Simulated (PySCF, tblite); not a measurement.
# C₃H₆O₂: changes of charge

Wanted: changes of charge for C₃H₆O₂ (`C1COCO1`).

Programs: tblite 0.8.0 and PySCF 2.14.0, with routines of our own; each step states its level. All values are computed. Atoms count from 0.

## (1) The system as given

11 atoms, charge 0, multiplicity 1; geometry from: start built from the parent or by distance geometry.

## (2) Optimising the geometry with GFN2-xTB

What the job is given:

```
{"job": {"kind": "relax", "xc": "GFN2-xTB", "basis": "xTB"}, "charge": 0, "multiplicity": 1}
C     -0.382300     1.005700     0.097500
C     -0.909900    -0.393100     0.158100
O      0.238000    -1.085000     0.671700
C      1.201200    -0.517100    -0.193600
O      0.951600     0.845200    -0.185000
H     -0.586000     1.603100     1.006500
H     -0.911200     1.568100    -0.735100
H     -1.089800    -0.720100    -0.853500
H     -1.727300    -0.560000     0.871300
H      2.171700    -0.774100     0.290400
H      1.054900    -0.967500    -1.180300
```

Started as:

```sh
OMP_NUM_THREADS=1 python redox_run.py task.json out
```

One launch serves the whole session: the jobs run in the order shown.

Log:

```text
step      E/eV     max force
  0    -478.71353    2.961
  1    -478.90273    0.585
  2    -478.92382    0.518
  3    -478.95498    0.465
  4    -478.97473    0.450
  5    -478.98621    0.267
  6    -478.99346    0.226
  7    -478.99962    0.210
  8    -479.00539    0.217
  9    -479.01025    0.223
 10    -479.01498    0.215
 11    -479.02051    0.210
 12    -479.02614    0.249
 13    -479.03057    0.168
 14    -479.03337    0.111
 15    -479.03533    0.107
 16    -479.03702    0.123
 17    -479.03825    0.088
 18    -479.03903    0.085
 19    -479.03958    0.069
 20    -479.04002    0.060
 21    -479.04043    0.052
 22    -479.04077    0.044
 23    -479.04099    0.030
 24    -479.04109    0.029
 25    -479.04116    0.022
 26    -479.04123    0.023
 27    -479.04131    0.023
 28    -479.04138    0.023
 29    -479.04144    0.026
 30    -479.04151    0.031
 31    -479.04165    0.040
 32    -479.04195    0.066
 33    -479.04254    0.097
 34    -479.04338    0.105
 35    -479.04438    0.100
 36    -479.04612    0.096
 37    -479.04719    0.099
 38    -479.04849    0.130
 39    -479.04924    0.123
 40    -479.04925    0.078
 41    -479.04967    0.115
 42    -479.05013    0.042
 43    -479.05030    0.035
 44    -479.05057    0.027
 45    -479.05062    0.021
 46    -479.05066    0.015
 47    -479.05072    0.012
 48    -479.05074    0.012
 49    -479.05076    0.013
 50    -479.05076    0.007
```

Along the way: (not every step is listed)

```
step  energy from step 0 (eV)  largest force (eV/Å)
   0                   0.0000                2.9606
   1                  -0.1892                0.5855
   2                  -0.2103                0.5177
   3                  -0.2414                0.4647
   4                  -0.2612                0.4498
   5                  -0.2727                0.2668
   6                  -0.2799                0.2256
   7                  -0.2861                0.2105
   8                  -0.2919                0.2174
  11                  -0.3070                0.2096
  14                  -0.3198                0.1112
  17                  -0.3247                0.0878
  20                  -0.3265                0.0599
  23                  -0.3275                0.0304
  26                  -0.3277                0.0228
  29                  -0.3279                0.0261
  32                  -0.3284                0.0657
  35                  -0.3308                0.0995
  38                  -0.3350                0.1298
  41                  -0.3361                0.1147
  44                  -0.3370                0.0274
  45                  -0.3371                0.0207
  46                  -0.3371                0.0149
  47                  -0.3372                0.0124
  48                  -0.3372                0.0124
  49                  -0.3372                0.0134
  50                  -0.3372                0.0068
```

Distances of close pairs at the start and the end, largest changes first:

```
 bond  before (Å)  after (Å)  change (Å)
C0–C1       1.496      1.547      +0.051
C0–O4       1.373      1.414      +0.041
C0–H6       1.135      1.097      -0.038
C3–H9       1.115      1.092      -0.023
C1–O2       1.435      1.414      -0.022
C1–H7       1.078      1.097      +0.019
O2–C3       1.414      1.397      -0.017
C0–H5       1.107      1.091      -0.016
```

The end geometry stands in the next job.

## (3) Harmonic vibrations with GFN2-xTB

What the job is given:

```
{"job": {"kind": "ir", "xc": "GFN2-xTB", "basis": "xTB"}, "charge": 0, "multiplicity": 1}
C     -0.399348     1.002946     0.042347
C     -0.966624    -0.426890     0.209595
O      0.179542    -1.235595     0.386273
C      1.238946    -0.510751    -0.165069
O      1.001717     0.833683     0.132778
H     -0.707698     1.684404     0.836267
H     -0.674076     1.425182    -0.932512
H     -1.522521    -0.738206    -0.683873
H     -1.598758    -0.539986     1.091119
H      2.177002    -0.827410     0.294749
H      1.282668    -0.662035    -1.263600
```

Log:

```text
mode    cm-1     km/mol
  1      66.4      3.71
  2     264.2     20.13
  3     713.8      4.83
  4     714.4      5.42
  5     851.3      1.01
  6     958.2    115.03
  7     973.6     17.62
  8     998.8      7.09
  9    1064.3     26.42
 10    1067.0     95.84
 11    1106.2      2.76
 12    1115.2     73.65
 13    1163.9      0.31
 14    1190.3     18.92
 15    1214.2      8.83
 16    1282.8      6.63
 17    1285.8      0.52
 18    1309.9     18.19
 19    1466.8      0.38
 20    1477.0      3.56
 21    1486.6      0.55
 22    2762.4    107.52
 23    2891.2     10.42
 24    2903.0     89.22
 25    2983.2      8.50
 26    2989.3     17.63
 27    2992.1     39.84
ZPE 235.018  H(298)-E 249.860  G(298)-E 162.395 kJ/mol  S 293.36 J/(mol K)
```

The strongest bands and the atoms that carry them (share of the mass-weighted mode):

```
cm⁻¹  km/mol                                atoms
 264    20.1  C3 18 %, O2 18 %, H10 18 %, O4 17 %
 958   115.0   C3 33 %, H9 19 %, O4 12 %, O2 12 %
1064    26.4   C0 22 %, O4 21 %, C1 20 %, O2 17 %
1067    95.8  C3 31 %, O2 18 %, O4 14 %, H10 14 %
1115    73.7   C3 22 %, H9 18 %, O4 11 %, O2 11 %
2762   107.5                             H10 93 %
2903    89.2                     H6 48 %, H7 44 %
2992    39.8                     H9 68 %, H8 15 %
```

## (4) Geometry optimisation at PBE0-D3(BJ)/def2-SVP

Settings changed since step 3:

```diff
@@ -1,2 +1,2 @@
-{"job": {"kind": "ir", "xc": "GFN2-xTB", "basis": "xTB"}, "charge": 0, "multiplicity": 1}
+{"job": {"xc": "PBE0", "basis": "def2-SVP", "d3": "d3bj", "grid": 1, "kind": "geom"}, "charge": 0, "multiplicity": 1}
 C     -0.399348     1.002946     0.042347
```

Log:

```text
step   0  E = -267.85265572  max force = 0.011303
step   1  E = -267.85301708  max force = 0.003773
step   2  E = -267.85299763  max force = 0.003717
step   3  E = -267.85313720  max force = 0.001476
step   4  E = -267.85315263  max force = 0.000468
step   5  E = -267.85316056  max force = 0.000572
step   6  E = -267.85268569  max force = 0.006149
step   7  E = -267.85316838  max force = 0.002845
step   8  E = -267.85314772  max force = 0.002790
step   9  E = -267.85321477  max force = 0.001101
step  10  E = -267.85324721  max force = 0.000519
step  11  E = -267.85328288  max force = 0.000472
step  12  E = -267.85331949  max force = 0.000364
step  13  E = -267.85332915  max force = 0.000245
optimisation converged
```

Wall time 53 s (1 thread of Intel Xeon Platinum 8259CL at 2.50GHz, shared host).

Relaxation path: (the energy doesn't fall at every step)

```
step  energy from step 0 (eV)  largest force component (eV/Å)
   0                   0.0000                          0.5812
   1                  -0.0098                          0.1940
   2                  -0.0093                          0.1911
   3                  -0.0131                          0.0759
   4                  -0.0135                          0.0241
   5                  -0.0137                          0.0294
   6                  -0.0008                          0.3162
   7                  -0.0140                          0.1463
   8                  -0.0134                          0.1435
   9                  -0.0152                          0.0566
  10                  -0.0161                          0.0267
  11                  -0.0171                          0.0243
  12                  -0.0181                          0.0187
  13                  -0.0183                          0.0126
```

Distances of close pairs at the start and the end, largest changes first:

```
 bond  before (Å)  after (Å)  change (Å)
C0–C1       1.547      1.532      -0.015
C0–H5       1.091      1.104      +0.013
C1–H7       1.097      1.108      +0.011
C3–H9       1.092      1.101      +0.010
C1–O2       1.414      1.405      -0.009
C1–H8       1.091      1.098      +0.008
O2–C3       1.397      1.390      -0.007
C0–H6       1.097      1.103      +0.006
```

The next job starts from the end point, and lists it.

```
                         at the end point                value
  point group (found at 0.08 Å tolerance)                   C1
rotational constants (GHz, main isotopes)  7.957, 7.655, 4.359
                        dipole moment (D)                 1.42
```

## (5) Harmonic vibrations (C3H6O2): PBE0-D3(BJ)/def2-SVP

What the job is given:

```
{"job": {"xc": "PBE0", "basis": "def2-SVP", "d3": "d3bj", "grid": 2, "kind": "hessian"}, "charge": 0, "multiplicity": 1}
C     -0.353596     1.031226     0.166731
C     -0.957984    -0.376581     0.172058
O      0.157078    -1.190624     0.432025
C      1.194592    -0.575956    -0.258817
O      1.007058     0.807170    -0.134202
H     -0.436700     1.521110     1.152268
H     -0.820707     1.686659    -0.587626
H     -1.405606    -0.621798    -0.811697
H     -1.713390    -0.538047     0.953056
H      2.155124    -0.870794     0.191812
H      1.181451    -0.867986    -1.333794
```

Log:

```text
coarse grid: 9152 points
cycle   1  E = -267.7161975246  dE =  7.571e-01  |g| = 6.856e-01  |ddm| = 3.320e+00
cycle   2  E = -267.6396988350  dE =  7.650e-02  |g| = 9.439e-01  |ddm| = 1.272e+00
cycle   3  E = -267.8023712688  dE = -1.627e-01  |g| = 5.154e-02  |ddm| = 7.684e-01
cycle   4  E = -267.8028452752  dE = -4.740e-04  |g| = 1.486e-02  |ddm| = 4.464e-02
cycle   5  E = -267.8028895607  dE = -4.429e-05  |g| = 6.709e-03  |ddm| = 1.888e-02
cycle   6  E = -267.8028995128  dE = -9.952e-06  |g| = 8.056e-04  |ddm| = 5.734e-03
final grid: 88272 points
cycle   7  E = -267.8532969861  dE = -1.576e-05  |g| = 1.116e-02  |ddm| = 2.593e-02
cycle   8  E = -267.8532746054  dE =  2.238e-05  |g| = 1.575e-02  |ddm| = 1.777e-02
cycle   9  E = -267.8533208791  dE = -4.627e-05  |g| = 6.399e-04  |ddm| = 1.053e-02
cycle  10  E = -267.8533209776  dE = -9.856e-08  |g| = 1.372e-04  |ddm| = 8.324e-04
cycle  11  E = -267.8533209812  dE = -3.536e-09  |g| = 4.019e-05  |ddm| = 1.401e-04
cycle  12  E = -267.8533209814  dE = -2.095e-10  |g| = 2.332e-05  |ddm| = 4.664e-05
cycle  13  E = -267.8533209815  dE = -1.000e-10  |g| = 1.400e-06  |ddm| = 1.861e-05
cycle  14  E = -267.8533209815  dE = -1.137e-12  |g| = 3.253e-07  |ddm| = 2.017e-06
converged SCF energy = -267.8533209815

mode    cm-1
  1      63.0
  2     285.0
  3     688.6
  4     763.7
  5     886.7
  6     966.6
  7     995.0
  8    1035.3
  9    1119.5
 10    1150.3
 11    1165.3
 12    1207.8
 13    1220.3
 14    1233.0
 15    1275.4
 16    1340.9
 17    1379.7
 18    1433.4
 19    1491.3
 20    1509.4
 21    1532.2
 22    2951.6
 23    3015.1
 24    3052.7
 25    3105.9
 26    3123.3
 27    3154.3
ZPE 246.105  H(298)-E 260.699  G(298)-E 173.623 kJ/mol  S 292.05 J/(mol K)
```

It took 2.4 min on 1 thread of Intel Xeon Platinum 8259CL at 2.50GHz, shared host; peak memory 1.6 GiB.

Zero-point energy 246.10 kJ/mol (xTB gave 235.02).

## (6) Single point (C3H6O2): wB97X-D3(BJ)/ma-def2-TZVP

Geometry: PBE0-D3(BJ)/def2-SVP.

Settings changed since step 5:

```diff
@@ -1,2 +1,2 @@
-{"job": {"xc": "PBE0", "basis": "def2-SVP", "d3": "d3bj", "grid": 2, "kind": "hessian"}, "charge": 0, "multiplicity": 1}
+{"job": {"kind": "sp", "xc": "wB97X", "basis": "ma-def2-TZVP", "d3": "d3bj", "grid": 2}, "charge": 0, "multiplicity": 1}
 C     -0.353596     1.031226     0.166731
```

Log:

```text
coarse grid: 9152 points
cycle   1  E = -268.4325566623  dE =  9.993e-01  |g| = 7.887e-01  |ddm| = 2.289e+00
cycle   2  E = -268.4330952148  dE = -5.386e-04  |g| = 8.410e-01  |ddm| = 8.450e-01
cycle   3  E = -268.5462365620  dE = -1.131e-01  |g| = 4.406e-02  |ddm| = 3.968e-01
cycle   4  E = -268.5466246452  dE = -3.881e-04  |g| = 1.809e-02  |ddm| = 4.915e-02
cycle   5  E = -268.5466992875  dE = -7.464e-05  |g| = 4.693e-03  |ddm| = 2.110e-02
cycle   6  E = -268.5467052940  dE = -6.006e-06  |g| = 6.079e-04  |ddm| = 6.191e-03
final grid: 88272 points
cycle   7  E = -268.5437212799  dE = -5.070e-05  |g| = 7.186e-03  |ddm| = 4.024e-02
cycle   8  E = -268.5437204696  dE =  8.103e-07  |g| = 7.533e-03  |ddm| = 6.868e-03
cycle   9  E = -268.5437291735  dE = -8.704e-06  |g| = 2.770e-04  |ddm| = 3.303e-03
cycle  10  E = -268.5437291910  dE = -1.751e-08  |g| = 1.256e-04  |ddm| = 4.266e-04
cycle  11  E = -268.5437291947  dE = -3.696e-09  |g| = 2.501e-05  |ddm| = 1.170e-04
converged SCF energy = -268.5437291947
```

It took 12 s on 1 thread of Intel Xeon Platinum 8259CL at 2.50GHz, shared host; peak memory 0.71 GiB.

## (7) Single point (C₃H₆O₂+ (doublet)): wB97X-D3(BJ)/ma-def2-TZVP

Geometry: PBE0-D3(BJ)/def2-SVP, that of another charge or spin state.

Settings changed since step 6:

```diff
@@ -1,2 +1,2 @@
-{"job": {"kind": "sp", "xc": "wB97X", "basis": "ma-def2-TZVP", "d3": "d3bj", "grid": 2}, "charge": 0, "multiplicity": 1}
+{"job": {"kind": "sp", "xc": "wB97X", "basis": "ma-def2-TZVP", "d3": "d3bj", "grid": 2}, "charge": 1, "multiplicity": 2}
 C     -0.353596     1.031226     0.166731
```

Log:

```text
final grid: 88272 points
cycle   1  E = -268.1732740244  dE = -1.204e-09  |g| = 5.716e-05  |ddm| = 6.608e-05
converged SCF energy = -268.1732740244
```

Run time: 84 s. Hardware: 1 thread of Intel Xeon Platinum 8259CL at 2.50GHz, shared host; peak memory 0.81 GiB.

## (8) Geometry optimisation with GFN2-xTB

This step treats C3H6O2+ (doublet), labelled `C1C[O+]CO1` (the label fixes atoms and charge, not where charge and spin sit).

What the job is given:

```
{"job": {"kind": "relax", "xc": "GFN2-xTB", "basis": "xTB"}, "charge": 1, "multiplicity": 2}
C     -0.337400     1.025100     0.161400
C     -0.968700    -0.367900     0.149000
O      0.174500    -1.198200     0.435200
C      1.192100    -0.561300    -0.279400
O      1.003800     0.803300    -0.122900
H     -0.447700     1.519400     1.143500
H     -0.820300     1.692500    -0.598600
H     -1.394200    -0.612800    -0.806700
H     -1.704400    -0.544900     0.951800
H      2.145800    -0.873500     0.197100
H      1.174500    -0.872000    -1.340700
```

Log:

```text
step      E/eV     max force
  0    -464.57020    2.102
  1    -464.68167    0.785
  2    -464.71951    0.611
  3    -464.75350    0.532
  4    -464.77439    0.513
  5    -464.78788    0.357
  6    -464.79921    0.477
  7    -464.81508    0.575
  8    -464.83645    0.432
  9    -464.85138    0.332
 10    -464.86416    0.293
 11    -464.88040    0.419
 12    -464.89782    0.536
 13    -464.91898    0.520
 14    -464.93473    0.305
 15    -464.94139    0.198
 16    -464.94483    0.187
 17    -464.94738    0.138
 18    -464.94906    0.098
 19    -464.94996    0.075
 20    -464.95035    0.045
 21    -464.95059    0.039
 22    -464.95089    0.051
 23    -464.95120    0.063
 24    -464.95158    0.053
 25    -464.95205    0.060
 26    -464.95259    0.074
 27    -464.95313    0.083
 28    -464.95366    0.081
 29    -464.95429    0.069
 30    -464.95520    0.078
 31    -464.95653    0.104
 32    -464.95813    0.101
 33    -464.95923    0.074
 34    -464.95965    0.053
 35    -464.95990    0.048
 36    -464.96018    0.043
 37    -464.96039    0.044
 38    -464.96052    0.023
 39    -464.96060    0.031
 40    -464.96064    0.021
 41    -464.96068    0.018
 42    -464.96069    0.015
 43    -464.96071    0.011
 44    -464.96072    0.009
```

Relaxation path: (not every step is listed)

```
step  energy from step 0 (eV)  largest force (eV/Å)
   0                   0.0000                2.1022
   1                  -0.1115                0.7852
   2                  -0.1493                0.6106
   3                  -0.1833                0.5315
   4                  -0.2042                0.5126
   5                  -0.2177                0.3568
   6                  -0.2290                0.4766
   7                  -0.2449                0.5755
   8                  -0.2663                0.4325
  11                  -0.3102                0.4189
  14                  -0.3645                0.3050
  17                  -0.3772                0.1376
  20                  -0.3802                0.0452
  23                  -0.3810                0.0625
  26                  -0.3824                0.0740
  29                  -0.3841                0.0690
  32                  -0.3879                0.1007
  35                  -0.3897                0.0482
  38                  -0.3903                0.0228
  39                  -0.3904                0.0311
  40                  -0.3904                0.0209
  41                  -0.3905                0.0177
  42                  -0.3905                0.0152
  43                  -0.3905                0.0109
  44                  -0.3905                0.0094
```

Distances of close pairs at the start and the end, largest changes first:

```
  bond  before (Å)  after (Å)  change (Å)
 O2–C3       1.397      1.352      -0.045
 C3–O4       1.386      1.352      -0.035
 C1–O2       1.442      1.413      -0.028
 C0–O4       1.389      1.413      +0.024
 C0–H6       1.121      1.097      -0.024
 C1–H7       1.074      1.097      +0.023
 C0–C1       1.529      1.552      +0.022
C3–H10       1.106      1.123      +0.017
```

The next job starts from the end point, and lists it.

## (9) Vibrational analysis with GFN2-xTB

What the job is given:

```
{"job": {"kind": "ir", "xc": "GFN2-xTB", "basis": "xTB"}, "charge": 1, "multiplicity": 2}
C     -0.373252     1.033920     0.121374
C     -1.022633    -0.374263     0.175777
O      0.049831    -1.255947    -0.087583
C      1.191677    -0.558547    -0.279417
O      0.985556     0.772610    -0.165747
H     -0.428782     1.586197     1.067853
H     -0.777275     1.680997    -0.667386
H     -1.799635    -0.536350    -0.582003
H     -1.449953    -0.630229     1.153416
H      1.993675    -0.900992     0.428336
H      1.648957    -0.807675    -1.274734
```

Log:

```text
mode    cm-1     km/mol
  1     102.8      0.00
  2     239.0     84.75
  3     716.0     55.67
  4     781.2     11.63
  5     800.9      0.90
  6     863.5      4.55
  7     902.4    489.77
  8     968.9      4.88
  9     977.7      0.00
 10    1003.3      0.08
 11    1057.1      0.00
 12    1085.9     20.07
 13    1097.8      3.52
 14    1133.8      0.00
 15    1157.9     55.99
 16    1168.4      0.47
 17    1264.2      0.86
 18    1267.7     17.62
 19    1297.0    206.17
 20    1395.8    177.00
 21    1439.2     64.44
 22    2574.3     88.02
 23    2679.6    127.58
 24    2906.7      0.05
 25    2917.1     17.61
 26    2929.2    129.10
 27    2938.0     38.92
ZPE 225.288  H(298)-E 240.261  G(298)-E 152.660 kJ/mol  S 293.82 J/(mol K)
```

Which atoms move in the most intense modes:

```
cm⁻¹  km/mol                                atoms
 239    84.8  H9 19 %, H10 19 %, O4 18 %, O2 18 %
 902   489.8                     C0 26 %, C1 26 %
1297   206.2                    H10 40 %, H9 40 %
1396   177.0   H7 23 %, H8 23 %, H5 23 %, H6 23 %
1439    64.4   H5 23 %, H6 23 %, H7 23 %, H8 23 %
2574    88.0                    H10 47 %, H9 46 %
2680   127.6                    H9 49 %, H10 47 %
2929   129.1   H8 27 %, H5 23 %, H7 23 %, H6 22 %
```

## (10) Relaxing the molecule at PBE0-D3(BJ)/def2-SVP

This step treats C₃H₆O₂+ (doublet), labelled `C1C[O+]CO1` (the label fixes atoms and charge, not where charge and spin sit).

Settings changed since step 9:

```diff
@@ -1,2 +1,2 @@
-{"job": {"kind": "ir", "xc": "GFN2-xTB", "basis": "xTB"}, "charge": 1, "multiplicity": 2}
+{"job": {"xc": "PBE0", "basis": "def2-SVP", "d3": "d3bj", "grid": 1, "kind": "geom"}, "charge": 1, "multiplicity": 2}
 C     -0.373252     1.033920     0.121374
```

Log:

```text
step   0  E = -267.50782807  max force = 0.016524
step   1  E = -267.50884413  max force = 0.002635
step   2  E = -267.50887808  max force = 0.000312
step   3  E = -267.50887759  max force = 0.000243
optimisation converged
```

Run time: 24 s. Hardware: 1 thread of Intel Xeon Platinum 8259CL at 2.50GHz, shared host.

Step by step:

```
step  energy from step 0 (eV)  largest force component (eV/Å)
   0                   0.0000                          0.8497
   1                  -0.0276                          0.1355
   2                  -0.0286                          0.0160
   3                  -0.0286                          0.0125
```

Distances of close pairs at the start and the end, largest changes first:

```
  bond  before (Å)  after (Å)  change (Å)
 C0–O4       1.413      1.437      +0.023
 C1–O2       1.413      1.436      +0.023
 C3–O4       1.352      1.337      -0.015
 O2–C3       1.352      1.337      -0.015
C3–H10       1.123      1.137      +0.014
 C3–H9       1.123      1.137      +0.014
 C0–C1       1.552      1.540      -0.012
 C1–H8       1.097      1.101      +0.004
```

The next job starts from the end point, and lists it.

```
                         at the end point                value
  point group (found at 0.08 Å tolerance)                  C2v
rotational constants (GHz, main isotopes)  7.812, 7.807, 4.212
                                     ⟨S²⟩                0.754
```

(Part 1 of 4 ends here.)
